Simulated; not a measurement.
**Rutile TiO2**

Method: PBE (PAW).

Numerical settings: plane-wave cutoff 500 eV, 6×10×1 k mesh (along the axes of the cell as run), gaussian smearing 0.02 eV, scalar-relativistic PAW data made under PBE.

Cell: relaxed at this level.

| Property | Result |
|---|---|
| surface energy of the (100) face | 0.58 J/m² |
| ionisation potential of the slab | 7.56 eV |

The slab of 18 atoms is relaxed and unreconstructed.
